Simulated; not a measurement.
Species: CHO, charge 0, multiplicity 2. It need not be the lowest isomer of its formula. SMILES: [O+]=[CH-]
Geometry: optimised at B3LYP-D3(BJ)/def2-TZVP.

Parts of the frozen-core correlation energy in cc-pVDZ (hartree). Frozen orbitals: 2; correlated occupied orbitals by spin: 6 and 5; virtual: 25 and 26. UHF or UKS for open shells. No spin-orbit coupling. Non-relativistic.

```tsv
term	value
reference (HF)	-113.25918
MP2 opposite-spin	(withheld)
MP2 same-spin	(withheld)
CCSD correlation	-0.30614
(T)	(withheld)
CCSDT minus CCSD(T)	-0.00068
CCSDT(Q) minus CCSD(T)	-0.00178
T1 diagnostic	0.023
largest doubles amplitude	0.098
<S^2> of the reference	0.763
```

Q: Some entries are withheld; supply them.

A: 
- MP2 opposite-spin, value: -0.21660
- MP2 same-spin, value: -0.07797
- (T), value: -0.01032
